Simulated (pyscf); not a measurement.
H₂As–Ga(AsH₂)–AsH₂ + H₂ → H₂As–GaH–AsH₂ + AsH₃, a four-centre exchange (singlet surface; As–Ga, H–H broken, Ga–H, As–H formed). Optimised with ωB97X-D3(BJ)/def2-SVP in PySCF. Energies in kcal/mol from the separated reactants.

Small-basis levels: PySCF, no dispersion term, spherical d functions. AM1 to PM7: differences of heats of formation from MOPAC, which are fitted to 298 K values and so differ in kind from electronic energies by zero-point and thermal terms. Cost: rough CPU time at the saddle relative to B3LYP/6-31G*+LANL2DZ, from one job on a shared machine.

```tsv
level	barrier	reaction energy	cost
HF/3-21G	49.7	+9.4	0.5
HF/6-31G*+LANL2DZ	54.0	+6.6	0.1
MP2/6-31G*+LANL2DZ	44.9	+11.9	0.2
SVWN5/6-31G*+LANL2DZ	20.7	+12.2	0.9
B3LYP/3-21G	32.0	+12.7	3
B3LYP/LANL2DZ	35.5	+7.3	1
B3LYP/6-31G*+LANL2DZ	36.7	+8.3	1
M06-2X/6-31G*+LANL2DZ	35.1	+11.8	2
PM3	-0.4	+32.9	–
ωB97M-D3(BJ)/def2-TZVP	31.0	+9.8	–
```

Against the last row the barrier runs from -31.4 (PM3) to +22.9 kcal/mol (HF/6-31G*+LANL2DZ). At PM3 this geometry lies under both sides, so the entry may be no barrier of that level: it is a single point on another level's saddle. ωB97M-D3(BJ)/def2-TZVP has limits of its own. On the product side the descent ends in a complex, 5.8 kcal/mol under the separated species and 21.5 kcal/mol under the saddle at ωB97X-D3(BJ)/def2-TZVP. At the saddle there is also a short Ga–H contact that neither side keeps. This is the saddle that the search found; another between the same sides may lie lower. In the def2 sets elements up to Kr have no core potential.
